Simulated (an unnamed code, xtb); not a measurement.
C4H6+: 7 structures ranked

7 gas-phase structures of C4H6+, found in a search over its isomers (lower ones may exist). Each was relaxed with GFN2-xTB; where two conformers were screened, the lower at r2SCAN-D4/def2-SVP is listed:

A. the doublet with the links of `[CH]1C[CH+]C1`
B. the doublet with the links of `[CH2]/C=C/[CH2+]`
C. the doublet with the links of `[CH2]/C=C\[CH2+]`
D. the doublet with the links of `[CH2+]C=[C]C`
E. a doublet given by its coordinates
F. the doublet with the links of `[CH+]=[C]CC`
G. a doublet given by its coordinates

E (Å):

| atom | x (Å) | y (Å) | z (Å) |
| --- | --- | --- | --- |
| C | -0.2580 | 0.3499 | -0.5520 |
| C | -0.9660 | -0.0247 | 0.5114 |
| C | -1.6579 | -0.3982 | 1.5223 |
| C | 1.1922 | 0.4886 | -0.6125 |
| H | -0.8133 | 0.5805 | -1.4607 |
| H | -2.2863 | -1.2850 | 1.5226 |
| H | -1.6830 | 0.1396 | 2.4661 |
| H | 1.6860 | 0.2643 | 0.3290 |
| H | 1.4663 | 1.4981 | -0.9443 |
| H | 1.5737 | -0.1484 | -1.4217 |

Close contacts (Å): C1–C2 1.33, C1–C4 1.46, C2–C3 1.28, C1–H5 1.09, C3–H6 1.09, C3–H7 1.09, C4–H8 1.09, C4–H9 1.10, C4–H10 1.10.

G (Å):

| atom | x (Å) | y (Å) | z (Å) |
| --- | --- | --- | --- |
| C | -1.3830 | -1.4764 | 0.0240 |
| C | -0.5444 | -0.3529 | 0.0993 |
| C | 0.1920 | 0.6330 | 0.1618 |
| C | 1.0332 | 1.7541 | 0.2412 |
| H | -0.9702 | -2.2264 | -0.6620 |
| H | -1.4958 | -1.9406 | 1.0115 |
| H | -2.3804 | -1.1948 | -0.3362 |
| H | 2.0535 | 1.4564 | 0.5141 |
| H | 0.6680 | 2.4626 | 0.9951 |
| H | 1.0784 | 2.2755 | -0.7235 |

Close contacts (Å): C1–C2 1.40, C2–C3 1.23, C3–C4 1.40, C1–H5 1.10, C1–H6 1.10, C1–H7 1.10, C4–H8 1.10, C4–H9 1.10, C4–H10 1.10.

Make a reasoned guess at their ranking by r2SCAN-D4/def2-SVP single-point energy.

Calculated order at r2SCAN-D4/def2-SVP: B (0.0), C (2.0), E (58.1), G (76.0), D (114.4), A (150.1), F (168.5) kJ/mol. Less than 1 kcal/mol parts B and C, so the order within that pair means little.

Energies above the lowest of each column, in kJ/mol; the last columns are at B3LYP-D3(BJ)/6-311G** geometries and were run for some of them only (a dash: not run or not comparable):

| structure | GFN2-xTB | HF/STO-3G | r2SCAN-D4/def2-SVP | B3LYP-D3(BJ)/6-311G** | CCSD(T)/def2-SVP |
| --- | --- | --- | --- | --- | --- |
| B | 34.5 | 7.8 | 0.0 | 0.0 | 0.0 |
| C | 49.2 | 0.0 | 2.0 | 14.5 | 15.4 |
| E | 15.8 | 92.6 | 58.1 | 73.7 | 78.4 |
| G | 0.0 | 91.0 | 76.0 | 96.1 | – |
| D | 95.0 | 122.4 | 114.4 | – | – |
| A | 100.2 | 138.4 | 150.1 | – | – |
| F | 78.7 | 176.7 | 168.5 | – | – |

CCSD(T)/def2-SVP puts B lowest of those it was run on; GFN2-xTB picks G, HF/STO-3G picks C. Some further structures that were screened fall inside this span and aren't listed. Flexible structures stand in one conformer each, not always the lowest. Frequencies (B3LYP-D3(BJ)/6-311G**) were run for B, C, E alone. Open shells are spin-unrestricted, some with notable spin contamination.

Over these structures GFN2-xTB departs from r2SCAN-D4/def2-SVP by 41.8 kJ/mol on average once a common shift is removed. The r2SCAN-D4/def2-SVP energy: about 2.4 s on a shared host (unnamed code, xtb 6.7.1 (Pople sets with spherical d functions)).

Hardware for the timed runs behind this: 2 threads of Arm Neoverse V1. The machines were shared, and the unnamed code was a development build.
